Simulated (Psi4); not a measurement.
**CH4N (SMILES [CH2]N) at UPBE/cc-pVDZ (sweep point 5)**

What is the energy change on altering one bond length of CH4N at UPBE/cc-pVDZ (sweep point 5)? 

Program for the calculation: Psi4 1.11.

## 1. The structure to begin with

CH4N has 6 atoms, charge 0, and is taken as a doublet. SMILES: `[CH2]N`. The shape is that of a PBE0-D4/def2-TZVP optimisation. This is one conformer, not always the lowest.

Bond lengths: C1–N2 1.386 Å, C1–H3 1.082 Å, C1–H4 1.082 Å, N2–H5 1.008 Å, N2–H6 1.008 Å. Angles: C1–N2–H5 115.5°, C1–N2–H6 115.5°, N2–C1–H3 116.9°, N2–C1–H4 116.8°, H5–N2–H6 111.4°, H3–C1–H4 118.6°.

## 2. The energy at UPBE/cc-pVDZ (sweep point 5)

Contents of input.inp:

```
memory 1.6 GB

molecule {
  0 2
  C     -0.319900    -0.571400    -0.195400
  N      0.368400     0.544400     0.254100
  H     -1.285500    -0.763000     0.252600
  H      0.275200    -1.412900    -0.523600
  H      1.200400     0.778600    -0.264400
  H     -0.196500     1.360300     0.430400
  units angstrom
  symmetry c1
}

set {
  basis                cc-pVDZ
  reference            uks
  puream               true
  scf_type             pk
  dft_radial_points    99
  dft_spherical_points 590
  maxiter              150
}

energy("pbe")
```

Launch:

```console
$ psi4 -i input.inp -o input.out -n 1
```

input.out:

```text
[...]
  Running in c1 symmetry.
[...]
  Nuclear repulsion =   37.294117751154822
[...]
  Multiplicity = 2
[...]
  Nalpha       = 9
  Nbeta        = 8
[...]
    Number of basis functions: 48
[...]
   @UKS iter   1:   -94.80344391681933   -1.00618e-01   1.51404e-02 ADIIS/DIIS
[...]
   @UKS iter   9:   -95.07392843470075   -4.01124e-09   2.51443e-07 DIIS
[...]
   @S^2 Observed:                7.521580822E-01
[...]
    Orbital Energies [Eh]
    ---------------------
    Alpha Occupied:
       1A    -14.001390     2A     -9.890320     3A     -0.818021
       4A     -0.571544     5A     -0.463591     6A     -0.393651
       7A     -0.326369     8A     -0.285241     9A     -0.093976
    Alpha Virtual:
      10A      0.040228    11A      0.082985    12A      0.089118
      13A      0.157801    14A      0.235205    15A      0.412630
      16A      0.443521    17A      0.465317    18A      0.499427
      19A      0.533404    20A      0.619286    21A      0.651347
      22A      0.712148    23A      0.786207    24A      0.786217
      25A      0.797250    26A      0.996623    27A      1.006433
[...]
  @UKS Final Energy:   -95.07392843470075
   => Energetics <=
    Nuclear Repulsion Energy =             37.2941177511548219
    One-Electron Energy =                -201.4556788191802923
    Two-Electron Energy =                  82.7804884321181760
    DFT Exchange-Correlation Energy =     -13.6928557987934543
    Empirical Dispersion Energy =           0.0000000000000000
    VV10 Nonlocal Energy =                  0.0000000000000000
    Total Energy =                        -95.0739284347007469
[...]
 Multipole Moments:
 ------------------------------------------------------------------------------------
     Multipole            Electronic (a.u.)      Nuclear  (a.u.)        Total (a.u.)
 ------------------------------------------------------------------------------------
 L = 1.  Multiply by 2.5417464519 to convert [e a0] to [Debye]
 Dipole X            :          0.3580295           -0.1709349            0.1870946
 Dipole Y            :          0.6263561           -0.1272378            0.4991184
 Dipole Z            :          0.1956458           -0.2373472           -0.0417014
 Magnitude           :                                                    0.5346611
[...]
```

Wall time 13 s (1 thread of Intel Xeon Platinum 8488C (Sapphire Rapids), shared host); peak memory 0.73 GiB.

## 3. The distorted shape

Contents of input.inp:

```
memory 1600 mb

molecule mol {
  0 2
  C      0.162938    -0.475593    -0.419417
  N      0.851238     0.640207     0.030083
  H     -1.285500    -0.763000     0.252600
  H      0.758038    -1.317093    -0.747617
  H      1.683238     0.874407    -0.488417
  H      0.286338     1.456107     0.206383
  symmetry c1
}

set {
  basis                cc-pVDZ
  reference            uks
  puream               true
  scf_type             pk
  dft_radial_points    99
  dft_spherical_points 590
  maxiter              150
}

e, wfn = energy("pbe", return_wfn=True)
```

Launch:

```console
$ psi4 -i input.inp -o input.out -n 1
```

input.out:

```text
[...]
  Running in c1 symmetry.
[...]
  Nuclear repulsion =   35.891388610231147
[...]
  Multiplicity = 2
[...]
  Nalpha       = 9
  Nbeta        = 8
[...]
    Number of basis functions: 48
[...]
   @UKS iter   1:   -94.69014245528895   -1.07791e-01   1.59172e-02 DIIS/ADIIS
[...]
   @UKS iter  11:   -95.00433583830514   -1.12589e-08   2.09990e-07 DIIS
[...]
   @S^2 Observed:                7.525898979E-01
[...]
    Orbital Energies [Eh]
    ---------------------
    Alpha Occupied:
       1A    -14.013497     2A     -9.932880     3A     -0.828653
       4A     -0.563930     5A     -0.467932     6A     -0.392101
       7A     -0.295174     8A     -0.279425     9A     -0.102804
    Alpha Virtual:
      10A     -0.028561    11A      0.036540    12A      0.077952
      13A      0.131366    14A      0.234199    15A      0.408598
      16A      0.428522    17A      0.448595    18A      0.457562
      19A      0.524301    20A      0.577295    21A      0.650621
      22A      0.703856    23A      0.756210    24A      0.786489
      25A      0.796691    26A      0.993848    27A      1.016662
[...]
  @UKS Final Energy:   -95.00433583830514
   => Energetics <=
    Nuclear Repulsion Energy =             35.8913886102311466
    One-Electron Energy =                -198.5455501260791493
    Two-Electron Energy =                  81.2098851610098649
    DFT Exchange-Correlation Energy =     -13.5600594834670201
    Empirical Dispersion Energy =           0.0000000000000000
    VV10 Nonlocal Energy =                  0.0000000000000000
    Total Energy =                        -95.0043358383051384
[...]
 Multipole Moments:
 ------------------------------------------------------------------------------------
     Multipole            Electronic (a.u.)      Nuclear  (a.u.)        Total (a.u.)
 ------------------------------------------------------------------------------------
 L = 1.  Multiply by 2.5417464519 to convert [e a0] to [Debye]
 Dipole X            :          1.0139455           -0.5628724            0.4510731
 Dipole Y            :          0.7804855           -0.2050079            0.5754776
 Dipole Z            :         -0.0652452           -0.0555043           -0.1207495
 Magnitude           :                                                    0.7410951
[...]
```

It took 16 s on 1 thread of Intel Xeon Platinum 8488C (Sapphire Rapids), shared host; peak memory 0.72 GiB.

## 4. Summary of results

Level: UPBE/cc-pVDZ (sweep point 5).

| quantity | value |
| --- | --- |
| first shape: total energy | -95.07393 Eh |
| first shape: dipole moment | 1.36 D |
| first shape: HOMO energy (highest over α and β) | -2.56 eV |
| first shape: LUMO energy (lowest over α and β) | -0.81 eV |
| first shape: ⟨S²⟩ | 0.752 |
| distorted shape: total energy | -95.00434 Eh |
| distorted shape: dipole moment | 1.88 D |
| distorted shape: HOMO energy (highest over α and β) | -2.80 eV |
| distorted shape: LUMO energy (lowest over α and β) | -1.06 eV |
| distorted shape: ⟨S²⟩ | 0.753 |
| energy change with the C1–H3 bond stretched from 1.082 to 1.622 Å | 1.894 eV |

**Reading.** With the C1–H3 bond stretched from 1.082 to 1.622 Å the energy rises by 1.89 eV (44 kcal/mol). The first shape isn't relaxed at this level, so the change isn't measured from a minimum.
